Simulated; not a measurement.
Computed with an electronic-structure code on PBE0-D4/def2-TZVP structures; ΔE is electronic, products minus reactants. CBS: MP2 limit from def2 TZ/QZ plus the TZ coupled-cluster correction, frozen cores. This one scheme is used for every species. DFT in def2-TZVPP. B3LYP here is the variant with VWN-RPA as its local correlation; programs differ in this. Each species was taken in one conformer, which may not be the lowest.

Reaction (substitution at a C–N bond): `NC(O)(F)CO` + H–F → `OCC(O)(F)F` + NH₃

| level | ΔE (kJ/mol) | difference from CCSD(T)/CBS |
| --- | --- | --- |
| PBE0-D4 | 2.4 | -7.4 |
| ωB97X-V | -1.8 | -11.6 |
| B2PLYP | -1.2 | -11.0 |
| PBE | -2.8 | -12.6 |
| r2SCAN | -5.6 | -15.4 |
| PBE0 | -1.1 | -10.9 |
| B3LYP | -7.5 | -17.3 |
| SCS-MP2/def2-TZVPP | 6.6 | -3.2 |
| MP2/def2-QZVPP | 14.3 | 4.5 |
| CCSD/CBS(def2) | 7.7 | -2.1 |
| CCSD(T)/CBS | 9.8 | 0 |

Largest T1 diagnostic among the species: 0.011.

In def2-TZVPP, CCSD(T) changes the Hartree–Fock value by +21.1 kJ/mol (the triples alone add +2.1 kJ/mol) and MP2 changes it by +27.3 kJ/mol. The D4 term adds +6.5 kJ/mol with B3LYP and +3.5 kJ/mol with PBE0; it sums over pairs of atoms, weighted by their polarisabilities, and B3LYP, whose exchange is more repulsive, gets the larger term.

CCSD(T)/CBS has its own doubt, a few kJ/mol and more with outer-core shells, so smaller differences from it don't rank the levels.

Wall times of runs on species here (2 to 12 atoms): PBE0-D4/def2-TZVPP single point (4 runs), 0.15 to 3 s each; CCSD(T)/def2-TZVPP single point (4 runs), 0.25 s to 5.6 min each. They ran on 2 to 4 threads of various AMD EPYC and Arm Neoverse processors (where recorded). Some hosts were shared, and the program was a development build.
